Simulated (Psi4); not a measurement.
# C3HN (SMILES C#CC#N) at B3LYP/3-21G (sweep point 2)

Aim: the vertical electron affinity of C3HN at B3LYP/3-21G (sweep point 2), from 2 runs. The job is set up through a Python script.

The results are computed with Psi4 1.11.

### 1 The molecule

The species is C3HN (5 atoms), typed as a singlet with charge 0. As SMILES, `C#CC#N`. Geometry: relaxed at PBE0-D4/def2-TZVP.

Bond lengths: C1–C2 1.201 Å, C2–C3 1.369 Å, C3–N4 1.154 Å, C1–H5 1.066 Å. Angles: C1–C2–C3 180.0°, C2–C3–N4 180.0°, C2–C1–H5 179.9°.

### 2 The energy at B3LYP/3-21G (sweep point 2)

Contents of c3hn.py:

```python
import psi4

psi4.set_memory(1600000000)
psi4.set_num_threads(1)
psi4.set_output_file('run.log', False)

mol = psi4.geometry("""
C     -0.137800     1.253000     0.148800
C     -0.000300     0.068900     0.002100
C      0.157500    -1.280600    -0.165000
N      0.291100    -2.418400    -0.305600
H     -0.260600     2.303500     0.278300
units angstrom
symmetry c1
""")

psi4.set_options(dict(basis='3-21G', puream=True, scf_type='pk', dft_radial_points=99, dft_spherical_points=590))

energy_value = psi4.energy('b3lyp', molecule=mol)
print(f'b3lyp energy: {energy_value:.10f} Eh')
```

The run is started by

```console
$ python c3hn.py
```

run.log:

```text
h
    h
    h

    -----------------------------------------------------------------------

    Memory:     1.5 GiB
    Threads:    1
                ecpint, einsums, f̶o̶r̶t̶e̶, gauxc, gcp, g̶d̶m̶a̶, geometric, g̶p̶u̶_̶d̶f̶c̶c̶,
                i̶n̶t̶e̶g̶r̶a̶t̶o̶r̶x̶x̶, i̶p̶i̶, libefp, m̶d̶i̶, m̶p̶2̶d̶, m̶r̶c̶c̶, ooo,
                o̶p̶e̶n̶f̶e̶r̶m̶i̶o̶n̶p̶s̶i̶4̶, pcmsolver, p̶s̶i̶4̶f̶o̶c̶k̶c̶i̶, p̶s̶i̶x̶a̶s̶,
                p̶y̶e̶i̶n̶s̶u̶m̶s̶, r̶e̶s̶p̶, s̶i̶m̶i̶n̶t̶, s̶n̶s̶m̶p̶2̶,
                v̶2̶r̶d̶m̶_̶c̶a̶s̶s̶c̶f̶

   => Loading Basis Set <=

    Name: 3-21G
    Role: ORBITAL
    Keyword: BASIS

         ---------------------------------------------------------
                                   SCF
                              RKS Reference
                        1 Threads,   1525 MiB Core
         ---------------------------------------------------------

[... 98 lines left out ...]
    Weights Tolerance      =       1.00E-15
[... 50 lines left out ...]
   @RKS iter   1:  -168.52910027938151   -5.08525e-01   1.27200e-02 DIIS/ADIIS
[... 2 lines left out ...]
   @RKS iter   4:  -168.64290757660592   -4.38551e-02   8.69924e-04 DIIS/ADIIS
[... 2 lines left out ...]
   @RKS iter   7:  -168.64349543174157   -3.15313e-05   1.74608e-05 DIIS
[... 2 lines left out ...]
  Energy and wave function converged.
[... 36 lines left out ...]
    Nuclear Repulsion Energy =             77.2500150809741370
[... 2 lines left out ...]
    DFT Exchange-Correlation Energy =     -18.8753649099773462
[... 2 lines left out ...]
    Total Energy =                       -168.6434957148889282
[... 1 line left out ...]
Computation Completed

Properties will be evaluated at   0.000000,   0.000000,   0.000000 [a0]

Properties computed using the SCF density matrix

 Multipole Moments:

 ------------------------------------------------------------------------------------
     Multipole            Electronic (a.u.)      Nuclear  (a.u.)        Total (a.u.)
 ------------------------------------------------------------------------------------

 L = 1.  Multiply by 2.5417464519 to convert [e a0] to [Debye]
 Dipole X            :          0.1578792           -0.3192847           -0.1614055
 Dipole Y            :         -1.3559286            2.7353105            1.3793818
 Dipole Z            :         -0.1677053            0.3381480            0.1704427
 Magnitude           :                                                    1.3992129

 ------------------------------------------------------------------------------------

	total time  =          5 seconds =       0.08 minutes
```

Standard output:

```text
b3lyp energy: -168.6434957149 Eh
```

Wall time 7.2 s (1 thread of Intel Xeon Platinum 8488C (Sapphire Rapids), shared host); peak memory 0.47 GiB.

### 3 The doublet anion, same level

Contents of run.py:

```python
import psi4

psi4.set_memory(1600000000)
psi4.set_num_threads(1)
psi4.core.set_output_file('c3hn.out', False)

mol = psi4.geometry("""
-1 2
C     -0.137800     1.253000     0.148800
C     -0.000300     0.068900     0.002100
C      0.157500    -1.280600    -0.165000
N      0.291100    -2.418400    -0.305600
H     -0.260600     2.303500     0.278300
symmetry c1
""")

options = {'reference': 'uks', 'puream': True, 'scf_type': 'pk', 'dft_radial_points': 99, 'dft_spherical_points': 590, 'maxiter': 150}
psi4.set_options(options)

energy_value = psi4.energy('b3lyp/3-21G', molecule=mol)
print('E =', round(energy_value, 9))
for k, v in sorted(psi4.core.scalar_variables().items()):
    print(f'{k:45s} {v:18.10f}')
```

The run is started by

```console
$ python run.py
```

c3hn.out:

```text
=> Loading Basis Set <=

    Name: 3-21G
    Role: ORBITAL
    Keyword: BASIS

         ---------------------------------------------------------
                                   SCF
                              UKS Reference
                        1 Threads,   1525 MiB Core
         ---------------------------------------------------------

  ==> Geometry <==

    Molecular point group: c1
    Full point group: C1

    Geometry (in Angstrom), charge = -1, multiplicity = 2:

[... 142 lines left out ...]
   @UKS iter   1:  -168.35979623295393   -3.39221e-01   1.77040e-02 ADIIS/DIIS
[... 3 lines left out ...]
   @UKS iter   5:  -168.58785856074860   -1.57769e-03   4.96390e-04 ADIIS/DIIS
[... 3 lines left out ...]
   @UKS iter   9:  -168.58809278882075   -7.55866e-07   2.61707e-06 DIIS
[... 11 lines left out ...]
   @S^2 Expected:                7.500000000E-01
[... 40 lines left out ...]
    Final Occupation by Irrep:
[... 12 lines left out ...]
    Two-Electron Energy =                 159.4545739036958025
[... 3 lines left out ...]
    Total Energy =                       -168.5880928160447638
[... 1 line left out ...]
  UHF NO Occupations:
  HONO-2 :   12  A 1.9997780
  HONO-1 :   13  A 1.9977204
  HONO-0 :   14  A 1.0000000
  LUNO+0 :   15  A 0.0022796
  LUNO+1 :   16  A 0.0002220
  LUNO+2 :   17  A 0.0001081
  LUNO+3 :   18  A 0.0000811

Computation Completed

Properties will be evaluated at   0.000000,   0.000000,   0.000000 [a0]

Properties computed using the SCF density matrix

 Multipole Moments:

 ------------------------------------------------------------------------------------
     Multipole            Electronic (a.u.)      Nuclear  (a.u.)        Total (a.u.)
 ------------------------------------------------------------------------------------

 L = 1.  Multiply by 2.5417464519 to convert [e a0] to [Debye]
 Dipole X            :          0.2309088           -0.3192847           -0.0883759
 Dipole Y            :         -1.9847200            2.7353105            0.7505905
 Dipole Z            :         -0.2457321            0.3381480            0.0924159
 Magnitude           :                                                    0.7614047

 ------------------------------------------------------------------------------------

	total time  =          8 seconds =       0.13 minutes
```

Standard output:

```text
E = -168.588092816
CURRENT ENERGY                                   -168.5880928160
CURRENT REFERENCE ENERGY                         -168.5880928160
DD SOLVATION ENERGY                                 0.0000000000
DFT FUNCTIONAL TOTAL ENERGY                      -168.5880928160
DFT TOTAL ENERGY                                 -168.5880928160
DFT VV10 ENERGY                                     0.0000000000
DFT XC ENERGY                                     -19.1831665385
GRID ELECTRONS ALPHA                               14.0000000072
GRID ELECTRONS BETA                                13.0000000072
GRID ELECTRONS TOTAL                               27.0000000144
NUCLEAR REPULSION ENERGY                           77.2500150810
ONE-ELECTRON ENERGY                              -386.1095152622
PCM POLARIZATION ENERGY                             0.0000000000
PE ENERGY                                           0.0000000000
SCF ITERATION ENERGY                             -168.5880928160
SCF ITERATIONS                                     10.0000000000
SCF TOTAL ENERGY                                 -168.5880928160
TWO-ELECTRON ENERGY                               159.4545739037
XC GRID RADIAL POINTS                              99.0000000000
XC GRID SPHERICAL POINTS                          590.0000000000
XC GRID TOTAL POINTS                           271283.0000000000
```

Wall time 9.9 s (1 thread of Intel Xeon Platinum 8488C (Sapphire Rapids), shared host); peak memory 0.47 GiB.

### 4 Summary of results

Level: B3LYP/3-21G (sweep point 2).

| quantity | value |
| --- | --- |
| singlet C3HN: total energy | -168.64350 Eh |
| singlet C3HN: dipole moment | 3.56 D |
| singlet C3HN: HOMO energy | -8.55 eV |
| singlet C3HN: LUMO energy | -1.25 eV |
| singlet C3HN: HOMO–LUMO gap | 7.30 eV |
| doublet anion: total energy | -168.58809 Eh |
| doublet anion: HOMO energy (highest over α and β) | 4.28 eV |
| doublet anion: LUMO energy (lowest over α and β) | 6.03 eV |
| doublet anion: ⟨S²⟩ | 0.756 |
| vertical electron affinity (to the doublet anion) | -1.508 eV |

**Reading.** The anion lies 1.51 eV (35 kcal/mol) above the neutral: the electron isn't bound at this level, and such a value depends on the basis. Without diffuse functions anions come out too high. The HOMO of this anion lies above zero, so its frontier levels hang on the basis. The HOMO (doublet anion) lies at positive energy, 4.28 eV: either the electron is unbound or self-interaction and a compact basis push the level up; values depend on the basis.
